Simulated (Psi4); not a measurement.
# r2SCAN/def2-TZVPP run of BNH4 (SMILES BN)

What is the energy change on altering one bond length of BNH4 at r2SCAN/def2-TZVPP? 

The calculation is run with Psi4 1.11.

4 further runs of the same task are left out: 4 set aside as unsound or not needed.

**1. Starting point**

BNH4 has 6 atoms, charge 0, and is taken as a singlet. As SMILES, `BN`. Geometry: relaxed at PBE0-D4/def2-TZVP.

Bond lengths: B1–N2 1.385 Å, B1–H3 1.197 Å, B1–H4 1.197 Å, N2–H5 1.006 Å, N2–H6 1.006 Å. Angles: B1–N2–H5 123.2°, B1–N2–H6 123.2°, N2–B1–H3 119.0°, N2–B1–H4 119.0°, H5–N2–H6 113.5°, H3–B1–H4 122.0°.

**2. Energy and gradient at r2SCAN/def2-TZVPP**

File input.inp:

```
memory 1.6 GB

molecule m {
  0 1
  B     -0.128200    -0.679600    -0.025600
  N      0.146100     0.677400     0.010800
  H      0.225800    -1.368000     0.887500
  H     -0.712000    -1.128700    -0.969200
  H     -0.121600     1.313700    -0.720800
  H      0.632000     1.121400     0.771300
  units angstrom
  symmetry c1
  no_reorient
  no_com
}

set {
  reference            rks
  puream               true
  e_convergence        1e-09
  d_convergence        1e-08
  scf_type             pk
  dft_radial_points    99
  dft_spherical_points 590
}

e_tot, wfn = gradient("r2scan/def2-TZVPP", return_wfn=True)
oeprop(wfn, "WIBERG_LOWDIN_INDICES", "MULLIKEN_CHARGES", "QUADRUPOLE", title="R2SCAN")
```

Run with:

```console
$ psi4 -n 1 input.inp input.out
```

input.out:

```text
Psi4 1.11 release

gradient() will perform analytic gradient computation.

   => Loading Basis Set <=

    Name: DEF2-TZVPP
    Role: ORBITAL
    Keyword: BASIS

         ---------------------------------------------------------
                                   SCF
                              RKS Reference
                        1 Threads,   1525 MiB Core
         ---------------------------------------------------------

  ==> Geometry <==

    Molecular point group: c1
    Full point group: C1

    Geometry (in Angstrom), charge = 0, multiplicity = 1:

       Center              X                  Y                   Z               Mass
    ------------   -----------------  -----------------  -----------------  -----------------
         B           -0.128200000000    -0.679600000000    -0.025600000000    11.009305360000
         N            0.146100000000     0.677400000000     0.010800000000    14.003074004430
         H            0.225800000000    -1.368000000000     0.887500000000     1.007825032230
         H           -0.712000000000    -1.128700000000    -0.969200000000     1.007825032230
         H           -0.121600000000     1.313700000000    -0.720800000000     1.007825032230
         H            0.632000000000     1.121400000000     0.771300000000     1.007825032230

  Running in c1 symmetry.

  Rotational constants: A =      4.63146  B =      0.91702  C =      0.76572 [cm^-1]
  Rotational constants: A = 138847.76981  B =  27491.53586  C =  22955.71133 [MHz]
  Nuclear repulsion =   32.316093047941223

  Charge       = 0
  Multiplicity = 1
  Electrons    = 16
  Nalpha       = 8
  Nbeta        = 8

  ==> Algorithm <==

  SCF Algorithm Type is PK.
  DIIS enabled.
  MOM disabled.
  Fractional occupation disabled.
  Guess Type is SAD.
  Energy threshold   = 1.00e-09
  Density threshold  = 1.00e-08
  Integral threshold = 1.00e-12

  ==> Primary Basis <==

  Basis Set: DEF2-TZVPP
    Blend: DEF2-TZVPP
    Number of shells: 46
    Number of basis functions: 118
    Number of Cartesian functions: 132
    Spherical Harmonics?: true
    Max angular momentum: 3

  ==> DFT Potential <==

   => LibXC <=

    Version 7.1.2

   => Composite Functional: R2SCAN <=

    r2SCAN Meta-GGA XC Functional  (0.1021/acs.jpclett.0c02405)

    Deriv               =              1
    GGA                 =           TRUE
    Meta                =           TRUE

    Exchange Hybrid     =          FALSE
    MP2 Hybrid          =          FALSE

   => Exchange Functionals <=

    1.0000   XC_MGGA_X_R2SCAN

   => Correlation Functionals <=

    1.0000   XC_MGGA_C_R2SCAN

   => LibXC Density Thresholds  <==

    XC_MGGA_C_R2SCAN:  1.00E-15
    XC_MGGA_X_R2SCAN:  1.00E-11

   => Molecular Quadrature <=

    Radial Scheme          =       TREUTLER
    Pruning Scheme         =           NONE
    Nuclear Scheme         =       TREUTLER

    Blocking Scheme        =         OCTREE
    BS radius alpha        =              1
    Pruning alpha          =              1
    Radial Points          =             99
    Spherical Points       =            590
    Total Points           =         336518
    Total Blocks           =           2448
    Max Points             =            256
    Max Functions          =            118
    Weights Tolerance      =       1.00E-15

  ==> Integral Setup <==

  Using in-core PK algorithm.
   Calculation information:
      Number of atoms:                   6
      Number of AO shells:              46
      Number of primitives:             72
      Number of atomic orbitals:       132
      Number of basis functions:       118

      Integral cutoff                 1.00e-12
      Number of threads:                 1

  Performing in-core PK
  Using 49301462 doubles for integral storage.
  We computed 581146 shell quartets total.
  Whereas there are 584821 unique shell quartets.

  ==> DiskJK: Disk-Based J/K Matrices <==

    J tasked:                  Yes
    K tasked:                   No
    wK tasked:                  No
    Memory [MiB]:             1029
    Schwarz Cutoff:          1E-12

  Cached 4.4% of DFT collocation blocks in 0.112 [GiB].

  Minimum eigenvalue in the overlap matrix is 5.5524850385E-04.
  Reciprocal condition number of the overlap matrix is 7.6475240374E-05.
    Using symmetric orthogonalization.

  ==> Pre-Iterations <==

  SCF Guess: Superposition of Atomic Densities via on-the-fly atomic UHF (no occupation information).

   -------------------------
    Irrep   Nso     Nmo
   -------------------------
     A        118     118
   -------------------------
    Total     118     118
   -------------------------

  ==> Iterations <==

                        Total Energy        Delta E     RMS |[F,P]|

   @RKS iter SAD:   -81.41033281205706   -8.14103e+01   0.00000e+00
   @RKS iter   1:   -81.69777545861831   -2.87443e-01   7.23426e-03 DIIS/ADIIS
   @RKS iter   2:   -81.20403804673852    4.93737e-01   1.05282e-02 DIIS/ADIIS
   @RKS iter   3:   -81.99571161358969   -7.91674e-01   1.60470e-03 DIIS/ADIIS
   @RKS iter   4:   -82.01409410276719   -1.83825e-02   6.08484e-04 DIIS/ADIIS
   @RKS iter   5:   -82.01710640577370   -3.01230e-03   5.56518e-05 DIIS
   @RKS iter   6:   -82.01713127940465   -2.48736e-05   9.01062e-06 DIIS
   @RKS iter   7:   -82.01713210534491   -8.25940e-07   6.76219e-07 DIIS
   @RKS iter   8:   -82.01713211017189   -4.82697e-09   1.22217e-07 DIIS
   @RKS iter   9:   -82.01713211029289   -1.21005e-10   2.30991e-08 DIIS
   @RKS iter  10:   -82.01713211029725   -4.36273e-12   2.50422e-09 DIIS
  Energy and wave function converged.

  ==> Post-Iterations <==

   Electrons on quadrature grid:
      Ntotal   =   16.0000000784 ; deviation = 7.839e-08

    Orbital Energies [Eh]
    ---------------------

    Doubly Occupied:

       1A    -14.164611     2A     -6.606773     3A     -0.838697
       4A     -0.492968     5A     -0.482845     6A     -0.361115
       7A     -0.287746     8A     -0.278722

    Virtual:

       9A     -0.012308    10A      0.039765    11A      0.089583
      12A      0.118359    13A      0.153405    14A      0.156978
      15A      0.178956    16A      0.182299    17A      0.204388
      18A      0.302498    19A      0.357379    20A      0.362810
      21A      0.400977    22A      0.451812    23A      0.461556
      24A      0.481340    25A      0.495338    26A      0.500640
      27A      0.530969    28A      0.623923    29A      0.647194
      30A      0.684766    31A      0.718804    32A      0.748503
      33A      0.801532    34A      0.854571    35A      0.929501
      36A      0.978917    37A      1.004494    38A      1.040277
      39A      1.046554    40A      1.054106    41A      1.110015
      42A      1.256058    43A      1.257033    44A      1.322173
      45A      1.388720    46A      1.405890    47A      1.456279
      48A      1.458261    49A      1.504091    50A      1.587836
      51A      1.684483    52A      1.837166    53A      1.847688
      54A      1.923979    55A      1.980139    56A      2.028283
      57A      2.046787    58A      2.050601    59A      2.114357
      60A      2.187618    61A      2.230626    62A      2.280698
      63A      2.380730    64A      2.428153    65A      2.521712
      66A      2.566058    67A      2.737068    68A      2.754618
      69A      3.014823    70A      3.089774    71A      3.137971
      72A      3.201210    73A      3.263268    74A      3.295652
      75A      3.409061    76A      3.432263    77A      3.561286
      78A      3.595680    79A      3.693920    80A      3.700347
      81A      3.745373    82A      3.821127    83A      3.828716
      84A      3.951355    85A      4.010576    86A      4.018514
      87A      4.067332    88A      4.170463    89A      4.187332
      90A      4.234833    91A      4.252523    92A      4.253331
      93A      4.305260    94A      4.367261    95A      4.527784
      96A      4.577992    97A      4.594179    98A      4.637221
      99A      4.732257   100A      4.755645   101A      4.788036
     102A      4.794499   103A      4.872145   104A      4.986328
     105A      5.090814   106A      5.117994   107A      5.206817
     108A      5.486756   109A      5.709145   110A      5.762639
     111A      5.836736   112A      5.898014   113A      5.987495
     114A      6.415850   115A      6.705782   116A      6.770521
     117A     15.896280   118A     32.635169

    Final Occupation by Irrep:
              A
    DOCC [     8 ]
    NA   [     8 ]
    NB   [     8 ]

  @RKS Final Energy:   -82.01713211029725

   => Energetics <=

    Nuclear Repulsion Energy =             32.3160930479412229
    One-Electron Energy =                -173.5072380073779925
    Two-Electron Energy =                  71.6049289103196713
    DFT Exchange-Correlation Energy =     -12.4309160611801612
    Empirical Dispersion Energy =           0.0000000000000000
    VV10 Nonlocal Energy =                  0.0000000000000000
    Total Energy =                        -82.0171321102972541

Computation Completed

Properties will be evaluated at   0.000000,   0.000000,   0.000000 [a0]

Properties computed using the SCF density matrix

 Multipole Moments:

 ------------------------------------------------------------------------------------
     Multipole            Electronic (a.u.)      Nuclear  (a.u.)        Total (a.u.)
 ------------------------------------------------------------------------------------

 L = 1.  Multiply by 2.5417464519 to convert [e a0] to [Debye]
 Dipole X            :         -0.6102549            0.7670398            0.1567849
 Dipole Y            :         -1.6468329            2.4230068            0.7761740
 Dipole Z            :          0.1787727           -0.1579811            0.0207916
 Magnitude           :                                                    0.7921236

 ------------------------------------------------------------------------------------

	total time  =        106 seconds =       1.77 minutes

         ------------------------------------------------------------
                                   SCF GRAD
         ------------------------------------------------------------

  ==> Geometry <==

    Molecular point group: c1
    Full point group: C1

    Geometry (in Angstrom), charge = 0, multiplicity = 1:

       Center              X                  Y                   Z               Mass
    ------------   -----------------  -----------------  -----------------  -----------------
         B           -0.128200000000    -0.679600000000    -0.025600000000    11.009305360000
         N            0.146100000000     0.677400000000     0.010800000000    14.003074004430
         H            0.225800000000    -1.368000000000     0.887500000000     1.007825032230
         H           -0.712000000000    -1.128700000000    -0.969200000000     1.007825032230
         H           -0.121600000000     1.313700000000    -0.720800000000     1.007825032230
         H            0.632000000000     1.121400000000     0.771300000000     1.007825032230

  Nuclear repulsion =   32.316093047941223

  ==> Basis Set <==

  Basis Set: DEF2-TZVPP
    Blend: DEF2-TZVPP
    Number of shells: 46
    Number of basis functions: 118
    Number of Cartesian functions: 132
    Spherical Harmonics?: true
    Max angular momentum: 3

  ==> DirectJKGrad: Integral-Direct SCF Gradients <==

    Gradient:                    1
    J tasked:                  Yes
    K tasked:                   No
    wK tasked:                  No
    Integrals threads:           1
    Schwarz Cutoff:          1E-12

  ==> DFT Potential <==

   => LibXC <=

    Version 7.1.2

   => Composite Functional: R2SCAN <=

    r2SCAN Meta-GGA XC Functional  (0.1021/acs.jpclett.0c02405)

    Deriv               =              1
    GGA                 =           TRUE
    Meta                =           TRUE

    Exchange Hybrid     =          FALSE
    MP2 Hybrid          =          FALSE

   => Exchange Functionals <=

    1.0000   XC_MGGA_X_R2SCAN

   => Correlation Functionals <=

    1.0000   XC_MGGA_C_R2SCAN

   => LibXC Density Thresholds  <==

    XC_MGGA_C_R2SCAN:  1.00E-15
    XC_MGGA_X_R2SCAN:  1.00E-11

   => Molecular Quadrature <=

    Radial Scheme          =       TREUTLER
    Pruning Scheme         =           NONE
    Nuclear Scheme         =       TREUTLER

    Blocking Scheme        =         OCTREE
    BS radius alpha        =              1
    Pruning alpha          =              1
    Radial Points          =             99
    Spherical Points       =            590
    Total Points           =         336518
    Total Blocks           =           2448
    Max Points             =            256
    Max Functions          =            118
    Weights Tolerance      =       1.00E-15

  -Total Gradient:
     Atom            X                  Y                   Z
    ------   -----------------  -----------------  -----------------
       1        0.000621104818     0.003153947437     0.000071534929
       2       -0.000234766722    -0.001362034433     0.000029833736
       3        0.000190453166    -0.000631027225     0.000576942259
       4       -0.000404366230    -0.000477605032    -0.000598985261
       5       -0.000063012761    -0.000419540677     0.000030420638
       6       -0.000144788792    -0.000438743227    -0.000114405442

	total time  =         28 seconds =       0.47 minutes

Properties will be evaluated at   0.000000,   0.000000,   0.000000 [a0]

Properties computed using the R2SCAN density matrix

 Multipole Moments:

 ------------------------------------------------------------------------------------
     Multipole            Electronic (a.u.)      Nuclear  (a.u.)        Total (a.u.)
 ------------------------------------------------------------------------------------

 L = 1.  Multiply by 2.5417464519 to convert [e a0] to [Debye]
 Dipole X            :         -0.6102549            0.7670398            0.1567849
 Dipole Y            :         -1.6468329            2.4230068            0.7761740
 Dipole Z            :          0.1787727           -0.1579811            0.0207916
 Magnitude           :                                                    0.7921236

 L = 2.  Multiply by 1.3450342976 to convert [e a0^2] to [Debye ang]
 Quadrupole XX       :        -15.0443655            4.2986081          -10.7457573
 Quadrupole XY       :         -7.5261266            7.7567794            0.2306528
 Quadrupole XZ       :         -4.8452919            5.3317196            0.4864277
 Quadrupole YY       :        -51.2563949           41.6032961           -9.6530988
 Quadrupole YZ       :          0.1319902           -0.2283441           -0.0963539
 Quadrupole ZZ       :        -20.2597336           10.1616596          -10.0980740
 Traceless XX        :         13.8091325          -14.3892465           -0.5801140
 Traceless YY        :        -22.4028969           22.9154415            0.5125446
 Traceless ZZ        :          8.5937644           -8.5261950            0.0675694

 ------------------------------------------------------------------------------------
  Mulliken Charges: (a.u.)
   Center  Symbol    Alpha    Beta     Spin     Total
       1     B     2.49835  2.49835  0.00000  0.00330
       2     N     3.65246  3.65246  0.00000 -0.30492
       3     H     0.51428  0.51428  0.00000 -0.02856
       4     H     0.51427  0.51427  0.00000 -0.02854
       5     H     0.41032  0.41032  0.00000  0.17936
       6     H     0.41032  0.41032  0.00000  0.17935

   Total alpha =  8.00000, Total beta =  8.00000, Total charge = -0.00000

  Wiberg Bond Indices using Orthogonal Lowdin Orbitals:

  Irrep: 1 Size: 6 x 6

                 1                   2                   3                   4                   5

    1     0.00000000000000     1.78831925632838     0.95650364312719     0.95651643913015     0.22119400269048
    2     1.78831925632838     0.00000000000000     0.10017358255727     0.10017196188073     1.05839562532240
    3     0.95650364312719     0.10017358255727     0.00000000000000     0.05981287713995     0.01341394436412
    4     0.95651643913015     0.10017196188073     0.05981287713995     0.00000000000000     0.00794766493645
    5     0.22119400269048     1.05839562532240     0.01341394436412     0.00794766493645     0.00000000000000
    6     0.22121454165915     1.05851385582620     0.00794811879002     0.01341146816627     0.11958861875604

                 6

    1     0.22121454165915
    2     1.05851385582620
    3     0.00794811879002
    4     0.01341146816627
    5     0.11958861875604
    6     0.00000000000000

  Atomic Valences:

 #  #
 Irrep: 1
      1:    4.143747882935346
      2:    4.105574281914966
      3:    1.137852165978542
      4:    1.137860411253547
      5:    1.420539856069476
      6:    1.420676603197689

    Psi4 run time: 0:02:14.50
```

Run time: 2.3 min. Hardware: 1 thread of Intel Xeon Platinum 8259CL at 2.50GHz (Skylake/Cascade Lake), shared host; peak memory 0.72 GiB.

(Continued in part 2 of 2.)
